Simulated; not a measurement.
# Nudged elastic band run: AlH₂S₂

Input:

```yaml
crystal:
  periodic: [false, false, false]
  atoms:
    - { symbol: S, position_ang: [-1.182726, -0.891731, -0.658341] }
    - { symbol: Al, position_ang: [-0.236501, 0.464268, 0.85252] }
    - { symbol: S, position_ang: [1.900229, 1.008211, 0.471009] }
    - { symbol: H, position_ang: [-2.392656, -0.924006, -0.027994] }
    - { symbol: H, position_ang: [1.961655, 0.269757, -0.678594] }
magnetization:
  spin_polarized: true
  initial_magnetization: 1
basis:
  gaussian: { orbitals: def2-SVP }
hamiltonian:
  xc: blyp
  dispersion: d4
neb:
  order_check: false
  images: 7
  f_tol: 0.05
  max_iterations: 6
  initial_path: idpp
  final_atoms:
    - { symbol: S, position_ang: [-1.55573, -1.02482397, -0.69668321] }
    - { symbol: Al, position_ang: [-0.11635973, 0.22481672, 0.47339641] }
    - { symbol: S, position_ang: [1.88663418, 0.40367199, -0.50561953] }
    - { symbol: H, position_ang: [-2.57379899, -0.85070633, 0.19500579] }
    - { symbol: H, position_ang: [2.40925554, 1.17354059, 0.49250054] }
```

Launched with:

```bash
$ dft run input.yaml --threads 1 --pin off --max-ram 2048MiB --backend cpu --events-out ev --progress --plain --runs-dir out
```

Output, in part (warnings, iteration lines, the closing report on the highest movable image, with atoms numbered from 0):

```
NEB end point (image 0): max|allowed force component| = 3.991e-4 eV/Å (the criterion of neb.relax_end_points is 1.000e-2)
NEB end point (image 8): max|allowed force component| = 4.621e-3 eV/Å (the criterion of neb.relax_end_points is 1.000e-2)
NEB iter   1: max|band force component| = 6.701e-1 eV/Å  barrier→ = 0.1461 eV  barrier← = 0.1911 eV  Δτ_max = 0.1199 Å  (247 SCF iters)
NEB iter   2: max|band force component| = 2.652e-1 eV/Å  barrier→ = 0.1055 eV  barrier← = 0.1505 eV  CI = image 4  Δτ_max = 0.1123 Å  (199 SCF iters)
NEB iter   3: max|band force component| = 9.527e-2 eV/Å  barrier→ = 0.1013 eV  barrier← = 0.1463 eV  CI = image 4  Δτ_max = 0.0264 Å  (190 SCF iters)
NEB iter   4: max|band force component| = 4.025e-2 eV/Å  barrier→ = 0.1007 eV  barrier← = 0.1457 eV  CI = image 4  Δτ_max = 0.0000 Å  (379 SCF iters)
Total energy: -28292.58018564 eV, -1039.7331444226 hartree
Atom 0 at    -1.634400     0.263202    -0.699216 Å, force    -0.004427     0.008520    -0.002125 eV/Å
Atom 1 at    -0.021229    -0.099455     0.807324 Å, force     0.001252     0.001191     0.004701 eV/Å
Atom 2 at     2.038969     0.630052     0.231664 Å, force    -0.004368     0.011225     0.002896 eV/Å
Atom 3 at    -2.611714    -0.326517     0.050895 Å, force     0.001113    -0.006315    -0.000729 eV/Å
Atom 4 at     2.278375    -0.540784    -0.432067 Å, force     0.006428    -0.014621    -0.004743 eV/Å
Dipole moment:    -0.150709    -0.280262     0.144808 e Å
```

The run converged. Another band between the same ends (7 images) ends at a top of the same energy, where a vibrational analysis finds 1 clearly imaginary mode.

Final band (atoms are numbered from 1 in the order of the input):

| image | path coordinate (Å) | energy (eV) | dihedral S1–Al2–S3–H5 (°) |
| --- | --- | --- | --- |
| 0 | 0.00 | 0.000 | 0 |
| 1 | 0.29 | 0.008 | -18 |
| 2 | 0.59 | 0.043 | -41 |
| 3 | 0.88 | 0.084 | -64 |
| 4 | 1.17 | 0.101 | -86 |
| 5 | 1.51 | 0.076 | -110 |
| 6 | 1.84 | 0.023 | -133 |
| 7 | 2.18 | -0.027 | -156 |
| 8 | 2.51 | -0.045 | -179 |

Run time: 82 s on 1 thread of Arm Neoverse V1, on a shared host, peak memory 0.13 GiB.
